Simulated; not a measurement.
A basis-limit estimate, worked out

An elementary step of C2H4O2, closed shell (C₂H₄O₂ (CC(=O)O) → C₂H₄O₂ (CC(=O)O); bonds formed: H1–O5; bonds broken: H1–O2). “Start” is the structure reached by relaxing down from the saddle towards the reactants; PBE0-D4/def2-TZVP structures. The saddle:

```csv
atom,x (Å),y (Å),z (Å)
H1,-0.4820,-0.6746,-1.8244
O2,0.3647,0.2638,-1.5499
C3,-0.1088,-0.1845,-0.4618
C4,0.2397,0.3198,0.8849
O5,-0.9432,-1.1103,-0.6975
H6,1.2636,0.6882,0.8982
H7,-0.4264,1.1544,1.1182
H8,0.0923,-0.4569,1.6322
```

Computed with an electronic-structure code (basis: def2-TZVPP and def2-QZVPP); correlated methods freeze the cores.

Energies in eV:

| quantity | saddle | start |
| --- | --- | --- |
| Hartree–Fock, triple zeta (X = 3) | -6199.76657 | -6201.83582 |
| Hartree–Fock, quadruple zeta (X = 4) | -6200.04436 | -6202.12057 |
| MP2 correlation, X = 3 | -22.33503 | -21.69789 |
| MP2 correlation, X = 4 | -23.95868 | -23.31742 |
| CCSD(T) correlation, X = 3 | -23.58864 | -23.03501 |

Q: Work out the barrier at the basis limit: extrapolate Hartree–Fock as E(X) = E∞ + A exp(−7.88 √X) and the MP2 correlation as E(X) = E∞ + B X^−2.97 (the exponents that Neese and Valeev fitted for def2-TZVPP and QZVPP), then add CCSD(T) − MP2 in triple zeta.

A: Each step is linear, so take the differences first (saddle − start): Hartree–Fock 2.06925 (X = 3) and 2.07621 (X = 4); MP2 correlation -0.63714 and -0.64126; CCSD(T) correlation -0.55363.
Two points give E∞ = E(4) + w [E(4) − E(3)], with w = 1/(exp(7.88 (2 − √3)) − 1) = 0.1377 for Hartree–Fock and w = 1/((4/3)^2.97 − 1) = 0.7407 for the correlation.
Hartree–Fock: 2.07621 + 0.1377 × 0.00696 = 2.0772 eV.
MP2 correlation: -0.64126 + 0.7407 × (-0.00412) = -0.6443 eV.
CCSD(T) − MP2: -0.55363 − (-0.63714) = 0.0835 eV.
Sum: 2.0772 + (-0.6443) + 0.0835 = 1.5164 eV, or 34.97 kcal/mol. Plain CCSD(T) in triple zeta gives 1.5156 eV, so the larger basis shifts the result by 0.0008 eV.

T1 diagnostic: at most 0.018.

For scale, one of the runs: CCSD(T)/def2-TZVPP, 180 basis functions (an equivalent command: `dft run in.yaml --threads 2`). The run took 48 s on 2 CPU threads (shared host), with 1.9 GiB of host memory at its peak.
